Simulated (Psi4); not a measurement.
**SiH3S (SMILES [SiH2]S) at U-r2SCAN/def2-TZVPD (sweep point 4)**

Aim: the vertical doublet–quartet gap of SiH3S at U-r2SCAN/def2-TZVPD (sweep point 4), from 2 runs. Input form: a Python script.

The results are computed with Psi4 1.11.

### 1 Starting point

The species is SiH3S (5 atoms), meant as a doublet with charge 0. SMILES: `[SiH2]S`. The shape is that of a PBE0-D4/def2-TZVP optimisation. This is one conformer, not always the lowest.

Bond lengths: Si1–S2 2.132 Å, Si1–H3 1.492 Å, Si1–H4 1.488 Å, S2–H5 1.344 Å. Angles: Si1–S2–H5 94.7°, S2–Si1–H3 111.4°, S2–Si1–H4 105.0°, H3–Si1–H4 110.5°.

### 2 The energy at U-r2SCAN/def2-TZVPD (sweep point 4)

The input, run.py:

```python
import psi4

psi4.set_memory(1600000000)
psi4.set_num_threads(1)
psi4.set_output_file('run.log', False)

molecule = psi4.geometry("""
0 2
Si    -0.096300    -0.694000    -0.309300
S      0.273100     1.406000    -0.294500
H     -0.094500    -1.256800     1.073000
H     -1.440300    -0.843200    -0.929900
H      1.407800     1.314300     0.419300
symmetry c1
""")

psi4.set_options({
    'basis': 'def2-TZVPD',
    'reference': 'uks',
    'puream': True,
    'scf_type': 'pk',
    'dft_radial_points': 99,
    'dft_spherical_points': 590,
    'maxiter': 150,
})

E = psi4.energy('R2SCAN')
print('E =', round(E, 9))
```

The run is started by

```bash
$ python run.py
```

run.log, cut to the lines that bear on the results:

```text
[...]
  Running in c1 symmetry.
[...]
  Nuclear repulsion =   80.927895414172028
[...]
  Multiplicity = 2
[...]
  Nalpha       = 17
  Nbeta        = 16
[...]
    Number of basis functions: 116
[...]
   @UKS iter   1:  -689.34162681551220   -2.09032e-01   4.32902e-03 DIIS/ADIIS
[...]
   @UKS iter   9:  -689.42817862034053   -2.44763e-08   2.71325e-07 DIIS
[...]
   @S^2 Observed:                7.548793188E-01
[...]
    Orbital Energies [Eh]
    ---------------------
    Alpha Occupied:
       1A    -88.546880     2A    -65.845681     3A     -7.861118
       4A     -5.805716     5A     -5.803043     6A     -5.799262
       7A     -5.223291     8A     -3.567944     9A     -3.564724
      10A     -3.562746    11A     -0.711146    12A     -0.499085
      13A     -0.398665    14A     -0.335226    15A     -0.323475
      16A     -0.273010    17A     -0.194045
    Alpha Virtual:
      18A     -0.022783    19A     -0.016957    20A      0.011241
      21A      0.025357    22A      0.039607    23A      0.052468
      24A      0.056524    25A      0.058974    26A      0.087781
[...]
  @UKS Final Energy:  -689.42817862034053
   => Energetics <=
    Nuclear Repulsion Energy =             80.9278954141720277
    One-Electron Energy =               -1114.0721604356058378
    Two-Electron Energy =                 391.3703927689430770
    DFT Exchange-Correlation Energy =     -47.6543063678497631
    Empirical Dispersion Energy =           0.0000000000000000
    VV10 Nonlocal Energy =                  0.0000000000000000
    Total Energy =                       -689.4281786203405318
[...]
 Multipole Moments:
 ------------------------------------------------------------------------------------
     Multipole            Electronic (a.u.)      Nuclear  (a.u.)        Total (a.u.)
 ------------------------------------------------------------------------------------
 L = 1.  Multiply by 2.5417464519 to convert [e a0] to [Debye]
 Dipole X            :          0.5975718           -0.3823928            0.2151791
 Dipole Y            :          1.6684524           -1.8386631           -0.1702107
 Dipole Z            :         -1.1242155            1.3077779            0.1835624
 Magnitude           :                                                    0.3301043
[...]
```

On the terminal:

```text
E = -689.42817862
```

Run time: 51 s. Hardware: 1 thread of Intel Xeon Platinum 8488C (Sapphire Rapids), shared host; peak memory 0.67 GiB.

### 3 The quartet, same level

The input, calc.py:

```python
import psi4

psi4.set_memory(1600000000)
psi4.set_num_threads(1)
psi4.set_output_file('run.log', False)

m = psi4.geometry("""
0 4
Si    -0.096300    -0.694000    -0.309300
S      0.273100     1.406000    -0.294500
H     -0.094500    -1.256800     1.073000
H     -1.440300    -0.843200    -0.929900
H      1.407800     1.314300     0.419300
symmetry c1
""")

psi4.set_options({
    'basis': 'def2-TZVPD',
    'reference': 'uks',
    'puream': True,
    'scf_type': 'pk',
    'dft_radial_points': 99,
    'dft_spherical_points': 590,
    'maxiter': 150,
})

result = psi4.energy('r2scan')
print(f'r2scan energy: {result:.10f} Eh')
for k, v in sorted(psi4.core.scalar_variables().items()):
    print(f'{k:45s} {v:18.10f}')
```

The run is started by

```bash
$ python calc.py
```

run.log, cut to the lines that bear on the results:

```text
[...]
  Running in c1 symmetry.
[...]
  Nuclear repulsion =   80.927895414172028
[...]
  Multiplicity = 4
[...]
  Nalpha       = 18
  Nbeta        = 15
[...]
    Number of basis functions: 116
[...]
   @UKS iter   1:  -689.09573072548517    3.68643e-02   4.33474e-03 ADIIS/DIIS
[...]
   @UKS iter  13:  -689.21879092056713   -1.05284e-07   9.73798e-07 DIIS
[...]
   @S^2 Observed:                3.760934532E+00
[...]
    Orbital Energies [Eh]
    ---------------------
    Alpha Occupied:
       1A    -88.627045     2A    -65.874807     3A     -7.937132
       4A     -5.889157     5A     -5.878085     6A     -5.875856
       7A     -5.252307     8A     -3.597949     9A     -3.593740
      10A     -3.591083    11A     -0.786701    12A     -0.531430
      13A     -0.442223    14A     -0.379858    15A     -0.374746
      16A     -0.348345    17A     -0.232400    18A     -0.075887
    Alpha Virtual:
      19A     -0.055091    20A     -0.016906    21A     -0.005074
      22A      0.010940    23A      0.024721    24A      0.033237
      25A      0.036195    26A      0.052732    27A      0.063316
[...]
  @UKS Final Energy:  -689.21879092056713
   => Energetics <=
    Nuclear Repulsion Energy =             80.9278954141720277
    One-Electron Energy =               -1112.3686735661710827
    Two-Electron Energy =                 389.8409996575642253
    DFT Exchange-Correlation Energy =     -47.6190124261323717
    Empirical Dispersion Energy =           0.0000000000000000
    VV10 Nonlocal Energy =                  0.0000000000000000
    Total Energy =                       -689.2187909205671303
[...]
 Multipole Moments:
 ------------------------------------------------------------------------------------
     Multipole            Electronic (a.u.)      Nuclear  (a.u.)        Total (a.u.)
 ------------------------------------------------------------------------------------
 L = 1.  Multiply by 2.5417464519 to convert [e a0] to [Debye]
 Dipole X            :         -0.0229863           -0.3823928           -0.4053791
 Dipole Y            :          1.5580895           -1.8386631           -0.2805735
 Dipole Z            :         -1.5429213            1.3077779           -0.2351434
 Magnitude           :                                                    0.5462107
[...]
```

On the terminal:

```text
r2scan energy: -689.2187909206 Eh
CURRENT ENERGY                                   -689.2187909206
CURRENT REFERENCE ENERGY                         -689.2187909206
DD SOLVATION ENERGY                                 0.0000000000
DFT FUNCTIONAL TOTAL ENERGY                      -689.2187909206
DFT TOTAL ENERGY                                 -689.2187909206
DFT VV10 ENERGY                                     0.0000000000
DFT XC ENERGY                                     -47.6190124261
GRID ELECTRONS ALPHA                               18.0000002517
GRID ELECTRONS BETA                                15.0000000124
GRID ELECTRONS TOTAL                               33.0000002642
NUCLEAR REPULSION ENERGY                           80.9278954142
ONE-ELECTRON ENERGY                             -1112.3686735662
PCM POLARIZATION ENERGY                             0.0000000000
PE ENERGY                                           0.0000000000
SCF ITERATION ENERGY                             -689.2187909206
SCF ITERATIONS                                     13.0000000000
SCF TOTAL ENERGY                                 -689.2187909206
TWO-ELECTRON ENERGY                               389.8409996576
XC GRID RADIAL POINTS                              99.0000000000
XC GRID SPHERICAL POINTS                          590.0000000000
XC GRID TOTAL POINTS                           282927.0000000000
```

Run time: 73 s. Hardware: 1 thread of Intel Xeon Platinum 8488C (Sapphire Rapids), shared host; peak memory 0.68 GiB.

### 4 What came out

Level: U-r2SCAN/def2-TZVPD (sweep point 4).

| quantity | value |
| --- | --- |
| doublet: total energy | -689.42818 Eh |
| doublet: dipole moment | 0.84 D |
| doublet: HOMO energy (highest over α and β) | -5.28 eV |
| doublet: LUMO energy (lowest over α and β) | -3.00 eV |
| doublet: ⟨S²⟩ | 0.755 |
| quartet: total energy | -689.21879 Eh |
| quartet: dipole moment | 1.39 D |
| quartet: HOMO energy (highest over α and β) | -2.06 eV |
| quartet: ⟨S²⟩ | 3.761 |
| vertical energy of the quartet above the doublet | 5.698 eV |

What this shows: At this shape the quartet lies 5.70 eV (131 kcal/mol) above the doublet.
